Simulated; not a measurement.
# Nudged elastic band run: CH$_{6}$AlF

input.yaml

```yaml
crystal:
  periodic: [false, false, false]
  atoms:
    - { symbol: Al, position_ang: [-0.006946, -0.470354, -0.236852] }
    - { symbol: C, position_ang: [-0.089568, -0.195036, 2.478328] }
    - { symbol: H, position_ang: [-1.103528, 0.145898, 2.752165] }
    - { symbol: H, position_ang: [0.536492, -0.330652, 3.379999] }
    - { symbol: H, position_ang: [0.409413, 0.582807, 1.859335] }
    - { symbol: H, position_ang: [1.401449, 0.234102, -0.483745] }
    - { symbol: H, position_ang: [-1.437365, 0.216951, -0.372222] }
    - { symbol: F, position_ang: [0.010334, -2.161011, -0.133342] }
    - { symbol: H, position_ang: [-0.15068, -1.182406, 1.971533] }
basis:
  gaussian: { orbitals: def2-SVP }
hamiltonian:
  xc: pbe
neb:
  order_check: false
  images: 9
  f_tol: 0.03
  max_iterations: 60
  final_atoms:
    - { symbol: Al, position_ang: [0.02531215, -0.48326554, -0.24515497] }
    - { symbol: C, position_ang: [-0.1076631, -0.18598773, 2.48380159] }
    - { symbol: H, position_ang: [-1.07911939, -0.01693853, 2.98199659] }
    - { symbol: H, position_ang: [0.71102978, -0.25585139, 3.22313832] }
    - { symbol: H, position_ang: [0.10608494, 0.68606099, 1.82947583] }
    - { symbol: H, position_ang: [1.49070986, 0.1270046, -0.3802439] }
    - { symbol: H, position_ang: [-1.34334665, 0.29474962, -0.48733309] }
    - { symbol: F, position_ang: [-0.07797962, -2.17081974, -0.13029643] }
    - { symbol: H, position_ang: [-0.15542696, -1.15465328, 1.93981507] }
  initial_path:
    images:
      - { positions_ang: [[-0.006946, -0.470354, -0.236852], [-0.089568, -0.195036, 2.478328], [-1.103528, 0.145898, 2.752165], [0.536492, -0.330652, 3.379999], [0.409413, 0.582807, 1.859335], [1.401449, 0.234102, -0.483745], [-1.437365, 0.216951, -0.372222], [0.010334, -2.161011, -0.133342], [-0.15068, -1.182406, 1.971533]] }
      - { positions_ang: [[0.00227878, -0.38181293, -0.19055201], [-0.07774464, -0.15137593, 2.44527118], [-1.091281, 0.06206659, 2.73371661], [0.57359895, -0.40111317, 3.24838092], [0.36664113, 0.67632601, 2.0210743], [1.40375146, 0.17712058, -0.53582078], [-1.40744919, 0.16581544, -0.46287791], [-0.04053925, -2.10550265, 0.0242926], [-0.15965523, -1.20122494, 1.93171411]] }
      - { positions_ang: [[0.01150356, -0.29327186, -0.14425202], [-0.06592129, -0.10771587, 2.41221435], [-1.079034, -0.02176483, 2.71526822], [0.6107059, -0.47157434, 3.11676283], [0.32386925, 0.76984503, 2.1828136], [1.40605393, 0.12013917, -0.58789657], [-1.37753338, 0.11467988, -0.55353383], [-0.0914125, -2.04999429, 0.1819272], [-0.16863047, -1.22004388, 1.89189522]] }
      - { positions_ang: [[0.02072834, -0.20473079, -0.09795203], [-0.05409793, -0.0640558, 2.37915753], [-1.066787, -0.10559624, 2.69681982], [0.64781285, -0.54203551, 2.98514475], [0.28109738, 0.86336404, 2.3445529], [1.40835639, 0.06315775, -0.63997235], [-1.34761757, 0.06354431, -0.64418974], [-0.14228575, -1.99448594, 0.3395618], [-0.1776057, -1.23886283, 1.85207633]] }
      - { positions_ang: [[0.02995312, -0.11618972, -0.05165204], [-0.04227458, -0.02039573, 2.3461007], [-1.05454, -0.18942765, 2.67837143], [0.68491979, -0.61249669, 2.85352666], [0.2383255, 0.95688306, 2.5062922], [1.41065886, 0.00617634, -0.69204814], [-1.31770176, 0.01240875, -0.73484565], [-0.193159, -1.93897759, 0.4971964], [-0.18658093, -1.25768177, 1.81225743]] }
      - { positions_ang: [[0.0391779, -0.02764865, -0.00535205], [-0.03045122, 0.02326433, 2.31304388], [-1.042293, -0.27325907, 2.65992304], [0.72202674, -0.68295786, 2.72190858], [0.19555363, 1.05040207, 2.66803151], [1.41296132, -0.05080508, -0.74412392], [-1.28778595, -0.03872681, -0.82550157], [-0.24403225, -1.88346924, 0.654831], [-0.19555617, -1.27650071, 1.77243854]] }
      - { positions_ang: [[0.03640475, -0.11877203, -0.05331263], [-0.0458936, -0.01858608, 2.34719542], [-1.04965828, -0.22199496, 2.72433775], [0.71982735, -0.59753656, 2.82215452], [0.17765989, 0.97753385, 2.50032037], [1.42851103, -0.01524314, -0.67134792], [-1.29889809, 0.02796848, -0.75786787], [-0.21082173, -1.94093934, 0.49780551], [-0.18753032, -1.25213122, 1.80591385]] }
      - { positions_ang: [[0.0336316, -0.20989541, -0.10127322], [-0.06133598, -0.06043649, 2.38134696], [-1.05702356, -0.17073085, 2.78875246], [0.71762796, -0.51211527, 2.92240047], [0.15976615, 0.90466564, 2.33260924], [1.44406073, 0.0203188, -0.59857191], [-1.31001023, 0.09466376, -0.69023418], [-0.1776112, -1.99840944, 0.34078003], [-0.17950448, -1.22776174, 1.83938915]] }
      - { positions_ang: [[0.03085845, -0.30101878, -0.1492338], [-0.07677835, -0.1022869, 2.4154985], [-1.06438884, -0.11946674, 2.85316717], [0.71542857, -0.42669398, 3.02264642], [0.14187241, 0.83179742, 2.1648981], [1.45961044, 0.05588073, -0.52579591], [-1.32112237, 0.16135905, -0.62260048], [-0.14440067, -2.05587954, 0.18375454], [-0.17147864, -1.20339225, 1.87286446]] }
      - { positions_ang: [[0.0280853, -0.39214216, -0.19719438], [-0.09222073, -0.14413732, 2.44965005], [-1.07175411, -0.06820264, 2.91758188], [0.71322917, -0.34127268, 3.12289237], [0.12397868, 0.7589292, 1.99718696], [1.47516015, 0.09144267, -0.4530199], [-1.33223451, 0.22805433, -0.55496678], [-0.11119014, -2.11334964, 0.02672905], [-0.1634528, -1.17902276, 1.90633976]] }
      - { positions_ang: [[0.02531215, -0.48326554, -0.24515497], [-0.1076631, -0.18598773, 2.48380159], [-1.07911939, -0.01693853, 2.98199659], [0.71102978, -0.25585139, 3.22313832], [0.10608494, 0.68606099, 1.82947583], [1.49070986, 0.1270046, -0.3802439], [-1.34334665, 0.29474962, -0.48733309], [-0.07797962, -2.17081974, -0.13029643], [-0.15542696, -1.15465328, 1.93981507]] }
```

Command:

```bash
$ dft run input.yaml --threads 1 --pin off --max-ram 2048MiB --backend cpu --events-out ev --progress --plain --runs-dir out
```

Output, in part (warnings, iteration lines, the closing report on the highest movable image, with atoms numbered from 0):

```
NEB end point (image 0): max|allowed force component| = 1.089e-2 eV/Å (the criterion of neb.relax_end_points is 1.000e-2)
NEB end point (image 10): max|allowed force component| = 6.017e-3 eV/Å (the criterion of neb.relax_end_points is 1.000e-2)
NEB iter   1: max|band force component| = 6.674e0 eV/Å  barrier→ = 2.6954 eV  barrier← = 2.6940 eV  Δτ_max = 0.2000 Å  (266 SCF iters)
NEB iter   2: max|band force component| = 2.528e0 eV/Å  barrier→ = 1.7701 eV  barrier← = 1.7686 eV  Δτ_max = 0.2000 Å  (257 SCF iters)
NEB iter   3: max|band force component| = 1.943e0 eV/Å  barrier→ = 1.5848 eV  barrier← = 1.5834 eV  Δτ_max = 0.2000 Å  (240 SCF iters)
NEB iter   4: max|band force component| = 1.314e0 eV/Å  barrier→ = 1.4139 eV  barrier← = 1.4124 eV  Δτ_max = 0.2000 Å  (237 SCF iters)
NEB iter   5: max|band force component| = 2.315e0 eV/Å  barrier→ = 1.2197 eV  barrier← = 1.2182 eV  Δτ_max = 0.0989 Å  (241 SCF iters)
NEB iter   6: max|band force component| = 1.823e0 eV/Å  barrier→ = 0.9206 eV  barrier← = 0.9192 eV  Δτ_max = 0.0998 Å  (238 SCF iters)
NEB iter   7: max|band force component| = 1.799e0 eV/Å  barrier→ = 0.5388 eV  barrier← = 0.5373 eV  Δτ_max = 0.0995 Å  (233 SCF iters)
NEB iter   8: max|band force component| = 8.046e-1 eV/Å  barrier→ = 0.3640 eV  barrier← = 0.3625 eV  Δτ_max = 0.0995 Å  (233 SCF iters)
NEB iter   9: max|band force component| = 7.741e-1 eV/Å  barrier→ = 0.2013 eV  barrier← = 0.1998 eV  Δτ_max = 0.0992 Å  (229 SCF iters)
NEB iter  10: max|band force component| = 4.081e-1 eV/Å  barrier→ = 0.0974 eV  barrier← = 0.0960 eV  CI = image 5  Δτ_max = 0.0991 Å  (229 SCF iters)
NEB iter  11: max|band force component| = 9.435e-1 eV/Å  barrier→ = 0.0874 eV  barrier← = 0.0860 eV  CI = image 5  Δτ_max = 0.0502 Å  (233 SCF iters)
NEB iter  12: max|band force component| = 2.401e-1 eV/Å  barrier→ = 0.0567 eV  barrier← = 0.0553 eV  CI = image 5  Δτ_max = 0.0955 Å  (229 SCF iters)
NEB iter  13: max|band force component| = 3.641e-1 eV/Å  barrier→ = 0.0496 eV  barrier← = 0.0481 eV  CI = image 5  Δτ_max = 0.0560 Å  (237 SCF iters)
NEB iter  14: max|band force component| = 4.452e-1 eV/Å  barrier→ = 0.0331 eV  barrier← = 0.0317 eV  CI = image 5  Δτ_max = 0.0632 Å  (238 SCF iters)
NEB iter  15: max|band force component| = 3.450e-1 eV/Å  barrier→ = 0.0146 eV  barrier← = 0.0131 eV  CI = image 5  Δτ_max = 0.1001 Å  (226 SCF iters)
NEB iter  16: max|band force component| = 1.774e-1 eV/Å  barrier→ = 0.0101 eV  barrier← = 0.0086 eV  CI = image 5  Δτ_max = 0.1002 Å  (236 SCF iters)
NEB iter  17: max|band force component| = 5.886e-1 eV/Å  barrier→ = 0.0255 eV  barrier← = 0.0240 eV  CI = image 4  Δτ_max = 0.0500 Å  (233 SCF iters)
NEB iter  18: max|band force component| = 2.854e-1 eV/Å  barrier→ = 0.0081 eV  barrier← = 0.0067 eV  CI = image 3  Δτ_max = 0.1017 Å  (223 SCF iters)
NEB iter  19: max|band force component| = 7.301e-1 eV/Å  barrier→ = 0.0429 eV  barrier← = 0.0414 eV  CI = image 4  Δτ_max = 0.0499 Å  (233 SCF iters)
NEB iter  20: max|band force component| = 5.484e-1 eV/Å  barrier→ = 0.0180 eV  barrier← = 0.0166 eV  CI = image 4  Δτ_max = 0.0521 Å  (229 SCF iters)
NEB iter  21: max|band force component| = 6.297e-2 eV/Å  barrier→ = 0.0017 eV  barrier← = 0.0002 eV  CI = image 4  Δτ_max = 0.0668 Å  (229 SCF iters)
NEB iter  22: max|band force component| = 4.396e-2 eV/Å  barrier→ = 0.0012 eV  barrier← = -0.0002 eV  CI = image 9  Δτ_max = 0.0284 Å  (231 SCF iters)
NEB iter  23: max|band force component| = 1.368e-2 eV/Å  barrier→ = 0.0013 eV  barrier← = -0.0001 eV  CI = image 9  Δτ_max = 0.0000 Å  (457 SCF iters)
Total energy: -10436.84055633 eV, -383.5468161004 hartree
Atom 0 at     0.017126    -0.482965    -0.244341 Å, force     0.002168    -0.000910    -0.000173 eV/Å
Atom 1 at    -0.100888    -0.185494     2.483161 Å, force    -0.007427    -0.001341    -0.001246 eV/Å
Atom 2 at    -1.077680    -0.011783     2.969131 Å, force     0.000606     0.000885    -0.000032 eV/Å
Atom 3 at     0.707261    -0.264208     3.233207 Å, force    -0.000006     0.000009    -0.000039 eV/Å
Atom 4 at     0.128345     0.686781     1.834528 Å, force     0.004372     0.001137     0.000500 eV/Å
Atom 5 at     1.481769     0.126028    -0.390754 Å, force    -0.000958     0.000484    -0.001509 eV/Å
Atom 6 at    -1.352898     0.295771    -0.474419 Å, force    -0.000334    -0.001151     0.002187 eV/Å
Atom 7 at    -0.085598    -2.170769    -0.132197 Å, force    -0.000258     0.001420    -0.000008 eV/Å
Atom 8 at    -0.147836    -1.153063     1.936884 Å, force     0.001836    -0.000534     0.000320 eV/Å
Dipole moment:     0.003379     0.292951     0.336344 e Å
```

It converged. The highest image is an end point: on this band no image between the ends rises above it. A vibrational analysis next to that end finds imaginary modes (54i cm⁻¹), so it isn't a minimum.

Final band:

| image | path coordinate (Å) | energy (kcal/mol) |
| --- | --- | --- |
| 0 | 0.00 | 0.0 |
| 1 | 0.06 | 0.0 |
| 2 | 0.12 | 0.0 |
| 3 | 0.18 | 0.0 |
| 4 | 0.24 | 0.0 |
| 5 | 0.30 | 0.0 |
| 6 | 0.36 | 0.0 |
| 7 | 0.42 | 0.0 |
| 8 | 0.48 | 0.0 |
| 9 | 0.54 | 0.0 |
| 10 | 0.57 | 0.0 |

Time of the run: 6.6 min on 1 thread of Arm Neoverse V1 (shared host), peak memory 0.13 GiB.
